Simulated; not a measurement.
# Relaxing protactinium (body-centred tetragonal)

These are results of DFT, BLYP, plane waves (420 eV) with PAW, scalar-relativistic, not measurements. The PAW files were generated under PBE, with cores re-solved for the functional.

k-point mesh 13×13×11, Fermi-Dirac smearing 0.1 eV, no spin polarisation. The volume is held at 100.0 % of the element's usual volume; shape and atoms relax.

Starting structure:

```yaml
crystal:
  lattice:
    - [-1.9624552314, 1.9624552314, 1.6189630673]
    - [1.9624552314, -1.9624552314, 1.6189630673]
    - [1.9624552314, 1.9624552314, -1.6189630673]
  atoms:
    - { symbol: Pa, position: [0.0, 0.0, 0.0] }
hamiltonian:
  xc: blyp
  pseudopotentials:
    kind: paw
    paw:
      Pa: "pseudopotentials/Pa.paw"
basis:
  ecutwfc: 420
  fft_grid_basis: typed
kpoints:
  mp_grid: { grid: [13, 13, 11], shift: [0, 0, 0] }
magnetization:
  spin_polarized: false
scf:
  occupations: { method: fermi_dirac, width: 0.1 }
relax:
  max_steps: 60
  f_tol: 0.01
  cell: { fix: [volume] }
```

What cell and pressure does it end with?

C2/m (spin ignored) with a = 3.945 Å, c = 3.206 Å (c/a = 0.813), at 7.9 GPa.

How much energy does the relaxation gain?

2.1 meV per atom.

Path of the relaxation (the plane waves are chosen anew near the end, which can shift the energy a little):

```
step  E − E(final) (meV/atom)  V (Å³/atom)  P (GPa)  max force (eV/Å)
   0                     2.14       24.940     7.87             0.000
   1                     1.42       24.940     7.97             0.000
   2                    -0.01       24.940     7.92             0.000
   3                     0.00       24.940     7.92             0.000
```

The k-point mesh keeps fewer symmetry operations than the starting structure has, so the cell can leave it.

The BLYP relaxation behind this took 18 s of wall time on 4 threads (processor not recorded). The program was a development build.
